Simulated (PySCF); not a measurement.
Lewis adducts of Zr(F)4. Gas-phase values, no solvent. One relaxed conformer stands for each flexible species; it need not be the lowest. Strings in code marks are SMILES.

All values below come from B3LYP-D3(BJ)/def2-TZVP // BP86-D3(BJ)/def2-SVP (PySCF). B3LYP has the VWN-RPA correlation part, as in Gaussian. 

| species | HOMO–LUMO gap (eV) | HOMO (eV) |
|---|---|---|
| free Lewis acid | 10.11 | -11.90 |
| free base NH3 (`N`) | 8.05 | -7.52 |
| adduct with H2O ([Zr(F)4(H2O)]) | 9.48 | -10.77 |
| free base H2O (`O`) | 8.90 | -8.60 |
| adduct with CH3OH ([Zr(F)4(CH3OH)]) | 8.66 | -9.76 |
| free base CH3OH (`CO`) | 8.30 | -7.67 |
| free base N(CH3)3 (`CN(C)C`) | 6.72 | -5.94 |
| free base pyridine (`n1ccccc1`) | 6.09 | -7.21 |
| adduct with CH3CN | 8.91 | -10.43 |
| free base CH3CN (`CC#N`) | 9.53 | -9.12 |
